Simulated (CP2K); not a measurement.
# C2H3Cl2F (1,1-dichloro-1-fluoroethane): BLYP-D3(BJ)/DZVP-MOLOPT-SR-GTH (core potential)

Aim: the vertical ionisation energy of C2H3Cl2F (1,1-dichloro-1-fluoroethane) at BLYP-D3(BJ)/DZVP-MOLOPT-SR-GTH (core potential), from 2 runs. 

Program for the calculation: CP2K 2026.2.

2 further runs of the same task are left out: 2 that didn't finish.

### 1 Starting point

C2H3Cl2F: 8 atoms, total charge 0, spin state singlet. As SMILES, `CC(F)(Cl)Cl`. The coordinates come from a PBE0-D4/def2-TZVP relaxation.

Bond lengths: C1–C2 1.502 Å, C2–F3 1.348 Å, C2–Cl4 1.776 Å, C2–Cl5 1.776 Å, C1–H6 1.091 Å, C1–H7 1.091 Å, C1–H8 1.088 Å. Some angles: C1–C2–F3 110.1°, C1–C2–Cl4 111.1°, C1–C2–Cl5 111.1°, F3–C2–Cl4 107.6°, F3–C2–Cl5 107.6°, Cl4–C2–Cl5 109.3°, C2–C1–H6 108.9°, C2–C1–H7 108.9°, C2–C1–H8 110.1°, H6–C1–H7 109.8°.

### 2 A single-point energy at BLYP-D3(BJ)/DZVP-MOLOPT-SR-GTH (core potential)

File mol.inp:

```
&FORCE_EVAL
  METHOD Quickstep
  &DFT
    BASIS_SET_FILE_NAME BASIS_MOLOPT
    POTENTIAL_FILE_NAME GTH_POTENTIALS
    CHARGE 0
    MULTIPLICITY 1
    # Quickstep
    &QS
      METHOD GPW
      EPS_DEFAULT 1.0E-10
    &END QS
    # real-space grids
    &MGRID
      CUTOFF 400
      REL_CUTOFF 50
      NGRIDS 4
    &END MGRID
    # cluster boundary conditions
    &POISSON
      PERIODIC NONE
      POISSON_SOLVER MULTIPOLE
    &END POISSON
    # SCF settings
    &SCF
      SCF_GUESS ATOMIC
      EPS_SCF 1.0E-06
      MAX_SCF 50
      &OT ON
        MINIMIZER DIIS
        PRECONDITIONER FULL_ALL
      &END OT
      &OUTER_SCF
        EPS_SCF 1.0E-06
        MAX_SCF 8
      &END OUTER_SCF
    &END SCF
    # functional
    &XC
      &XC_FUNCTIONAL BLYP
      &END XC_FUNCTIONAL
      &VDW_POTENTIAL
        POTENTIAL_TYPE PAIR_POTENTIAL
        &PAIR_POTENTIAL
          TYPE DFTD3(BJ)
          PARAMETER_FILE_NAME dftd3.dat
          REFERENCE_FUNCTIONAL BLYP
          R_CUTOFF 15
        &END PAIR_POTENTIAL
      &END VDW_POTENTIAL
    &END XC
    &PRINT
      &MOMENTS
        PERIODIC F
        REFERENCE COM
        MAX_MOMENT 1
      &END MOMENTS
      &MO_CUBES
        NLUMO 3
        NHOMO -1
        WRITE_CUBE F
      &END MO_CUBES
      &HIRSHFELD OFF
      &END HIRSHFELD
    &END PRINT
  &END DFT
  &SUBSYS
    # vacuum box
    &CELL
      ABC [angstrom] 9.7 10.4 10.6
      PERIODIC NONE
    &END CELL
    &COORD
      C      4.555750     4.440000     6.188250
      C      4.888650     5.337200     5.030650
      F      6.212850     5.589100     5.004550
      Cl     4.456850     4.573200     3.486050
      Cl     4.048150     6.896100     5.168950
      H      4.852650     4.934100     7.113950
      H      5.104150     3.503900     6.077850
      H      3.487150     4.236600     6.209550
    &END COORD
    &KIND C
      BASIS_SET DZVP-MOLOPT-SR-GTH-q4
      POTENTIAL GTH-BLYP-q4
    &END KIND
    &KIND F
      BASIS_SET DZVP-MOLOPT-SR-GTH-q7
      POTENTIAL GTH-BLYP-q7
    &END KIND
    &KIND Cl
      BASIS_SET DZVP-MOLOPT-SR-GTH-q7
      POTENTIAL GTH-BLYP-q7
    &END KIND
    &KIND H
      BASIS_SET DZVP-MOLOPT-SR-GTH-q1
      POTENTIAL GTH-BLYP-q1
    &END KIND
  &END SUBSYS
&END FORCE_EVAL
&GLOBAL
  PROJECT mol
  RUN_TYPE ENERGY
  PRINT_LEVEL MEDIUM
&END GLOBAL
```

The run is started by

```bash
$ OMP_NUM_THREADS=1 cp2k.psmp -i mol.inp > mol.out 2>&1
```

Log:

```text
CP2K| version string:                                       CP2K version 2026.2
[...]
 GLOBAL| Method name                                                        CP2K
[...]
 GLOBAL| Run type                                                         ENERGY
[...]
 DFT| Spin restricted Kohn-Sham (RKS) calculation                            RKS
 DFT| Multiplicity                                                             1
[...]
 DFT| Charge                                                                   0
[...]
 FUNCTIONAL| BECKE88:
 FUNCTIONAL| LYP:
[...]
 QS| Method:                                                                 GPW
[...]
 QS| Density cutoff [a.u.]:                                                200.0
[...]
 QS| Relative density cutoff [a.u.]:                                        25.0
[...]
                             - Atoms:                                          8
[...]
                             - Spherical basis functions:                     80
[...]
 Number of electrons:                                                         32
[...]
     1 OT DIIS     0.15E+00    0.7     0.15811643       -65.1640480033 -6.52E+01
[...]
    22 OT DIIS     0.15E+00    0.8     0.00000079       -67.2334160796 -4.56E-11
  *** SCF run converged in    22 steps ***
[...]
  Overlap energy of the core charge distribution:               0.00000094726487
  Self energy of the core charge distribution:               -163.00102045076977
  Core Hamiltonian energy:                                     43.63870740922985
  Hartree energy:                                              67.06858958587360
  Exchange-correlation energy:                                -14.92415278459868
  Dispersion energy:                                           -0.01554078662633
  Total energy:                                               -67.23341607962645
[...]
                     Mulliken Population Analysis
 #  Atom  Element  Kind  Atomic population                           Net charge
       1     C        1          4.178921                             -0.178921
       2     C        1          3.951941                              0.048059
       3     F        2          7.106329                             -0.106329
       4     Cl       3          7.004031                             -0.004031
       5     Cl       3          7.004390                             -0.004390
       6     H        4          0.918124                              0.081876
       7     H        4          0.918043                              0.081957
       8     H        4          0.918222                              0.081778
 # Total charge                             32.000000                 -0.000000
[...]
  Dipole moment [Debye]
    X= -0.5734488E+00 Y= -0.1108507E+01 Z=  0.1400183E+01  Total=      1.8756711
[...]
 HOMO - LUMO gap [eV] :    6.056206
 ENERGY| Total FORCE_EVAL ( QS ) energy [hartree]            -67.233416079626451
[...]
```

Wall time 19 s (1 thread of Arm Neoverse V1, shared host); peak memory 0.82 GiB.

### 3 The doublet cation at the same level

File molecule.inp:

```
&GLOBAL
   PROJECT_NAME molecule
   RUN_TYPE ENERGY
   PRINT_LEVEL MEDIUM
&END GLOBAL

&FORCE_EVAL
   METHOD Quickstep
   &DFT
      BASIS_SET_FILE_NAME BASIS_MOLOPT
      POTENTIAL_FILE_NAME GTH_POTENTIALS
      CHARGE 1
      MULTIPLICITY 2
      SPIN_POLARIZED T
      &QS
         METHOD GPW
         EPS_DEFAULT 1.0E-10
      &END QS
      &MGRID
         CUTOFF 400
         REL_CUTOFF 50
         NGRIDS 4
      &END MGRID
      &POISSON
         PERIODIC NONE
         POISSON_SOLVER MULTIPOLE
      &END POISSON
      # self-consistent field
      &SCF
         SCF_GUESS ATOMIC
         EPS_SCF 1.0E-06
         MAX_SCF 40
         &OT ON
            MINIMIZER DIIS
            PRECONDITIONER FULL_SINGLE_INVERSE
         &END OT
         &OUTER_SCF
            EPS_SCF 1.0E-06
            MAX_SCF 5
         &END OUTER_SCF
      &END SCF
      # functional
      &XC
         &XC_FUNCTIONAL BLYP
         &END XC_FUNCTIONAL
         &VDW_POTENTIAL
            POTENTIAL_TYPE PAIR_POTENTIAL
            &PAIR_POTENTIAL
               TYPE DFTD3(BJ)
               PARAMETER_FILE_NAME dftd3.dat
               REFERENCE_FUNCTIONAL BLYP
               R_CUTOFF 15
            &END PAIR_POTENTIAL
         &END VDW_POTENTIAL
      &END XC
      # extra output
      &PRINT
         &MOMENTS
            PERIODIC F
            REFERENCE COM
            MAX_MOMENT 1
         &END MOMENTS
         &MO_CUBES
            NLUMO 3
            NHOMO -1
            WRITE_CUBE F
         &END MO_CUBES
         &HIRSHFELD OFF
         &END HIRSHFELD
      &END PRINT
   &END DFT
   &SUBSYS
      # vacuum box
      &CELL
         ABC [angstrom] 9.7 10.4 10.6
         PERIODIC NONE
      &END CELL
      &COORD
         C     -0.133500    -0.505900     0.646300
         C      0.199400     0.391300    -0.511300
         F      1.523600     0.643200    -0.537400
         Cl    -0.232400    -0.372700    -2.055900
         Cl    -0.641100     1.950200    -0.373000
         H      0.163400    -0.011800     1.572000
         H      0.414900    -1.442000     0.535900
         H     -1.202100    -0.709300     0.667600
      &END COORD
      &TOPOLOGY
         &CENTER_COORDINATES
         &END CENTER_COORDINATES
      &END TOPOLOGY
      &KIND C
         BASIS_SET DZVP-MOLOPT-SR-GTH-q4
         POTENTIAL GTH-BLYP-q4
      &END KIND
      &KIND F
         BASIS_SET DZVP-MOLOPT-SR-GTH-q7
         POTENTIAL GTH-BLYP-q7
      &END KIND
      &KIND Cl
         BASIS_SET DZVP-MOLOPT-SR-GTH-q7
         POTENTIAL GTH-BLYP-q7
      &END KIND
      &KIND H
         BASIS_SET DZVP-MOLOPT-SR-GTH-q1
         POTENTIAL GTH-BLYP-q1
      &END KIND
   &END SUBSYS
&END FORCE_EVAL
```

The run is started by

```bash
$ OMP_NUM_THREADS=1 cp2k.psmp -i molecule.inp -o molecule.out
```

Log, shortened:

```text
CP2K| version string:                                       CP2K version 2026.2
[...]
 GLOBAL| Method name                                                        CP2K
[...]
 GLOBAL| Run type                                                         ENERGY
[...]
 DFT| Spin unrestricted (spin-polarized) Kohn-Sham calculation               UKS
 DFT| Multiplicity                                                             2
[...]
 DFT| Charge                                                                   1
[...]
 FUNCTIONAL| BECKE88:
 FUNCTIONAL| LYP:
[...]
 QS| Method:                                                                 GPW
[...]
 QS| Density cutoff [a.u.]:                                                200.0
[...]
 QS| Relative density cutoff [a.u.]:                                        25.0
[...]
                             - Atoms:                                          8
[...]
                             - Spherical basis functions:                     80
[...]
 Number of electrons:                                                         16
[...]
     1 OT DIIS     0.80E-01    1.4     0.07261488       -64.6459161599 -6.46E+01
[...]
    10 OT DIIS     0.80E-01    1.6     0.00000097       -66.8462555031 -1.85E-09
  *** SCF run converged in    10 steps ***
[...]
  Overlap energy of the core charge distribution:               0.00000094726487
  Self energy of the core charge distribution:               -163.00102045076977
  Core Hamiltonian energy:                                     43.16978160265448
  Hartree energy:                                              67.56397643495218
  Exchange-correlation energy:                                -14.56345325057338
  Dispersion energy:                                           -0.01554078662633
  Total energy:                                               -66.84625550309794
[...]
                     Mulliken Population Analysis
 #  Atom  Element  Kind  Atomic population (alpha,beta) Net charge  Spin moment
       1     C        1         2.064786     2.044845    -0.109631     0.019941
       2     C        1         1.968470     2.002946     0.028584    -0.034475
       3     F        2         3.521998     3.507831    -0.029828     0.014167
[...]
  Dipole moment [Debye]
    X= -0.1698951E+01 Y= -0.1008145E+01 Z=  0.9987251E+00  Total=      2.2136489
[...]
 HOMO - LUMO gap [eV] :    0.298902
 ENERGY| Total FORCE_EVAL ( QS ) energy [hartree]            -66.846255503097936
[...]
```

Wall time 81 s (1 thread of Arm Neoverse V1, shared host); peak memory 1.1 GiB.

### 4 Outcome

At BLYP-D3(BJ)/DZVP-MOLOPT-SR-GTH (core potential):

| quantity | value |
| --- | --- |
| singlet C2H3Cl2F: total energy | -67.23342 Eh |
| singlet C2H3Cl2F: dipole moment | 1.88 D |
| singlet C2H3Cl2F: HOMO energy | -7.10 eV |
| singlet C2H3Cl2F: LUMO energy | -1.05 eV |
| singlet C2H3Cl2F: HOMO–LUMO gap | 6.06 eV |
| singlet C2H3Cl2F: dispersion energy | -40.80 kJ/mol |
| doublet cation: total energy | -66.84626 Eh |
| doublet cation: HOMO energy (highest over α and β) | -14.22 eV |
| doublet cation: LUMO energy (lowest over α and β) | -13.92 eV |
| doublet cation: dispersion energy | -40.80 kJ/mol |
| doublet cation: ⟨S²⟩ | 0.752 |
| vertical ionisation energy (to the doublet cation) | 10.535 eV |

**Reading.** The vertical ionisation energy comes to 10.54 eV (1016 kJ/mol). The negative HOMO energy of the first species, 7.10 eV, lies 3.43 eV below that difference.
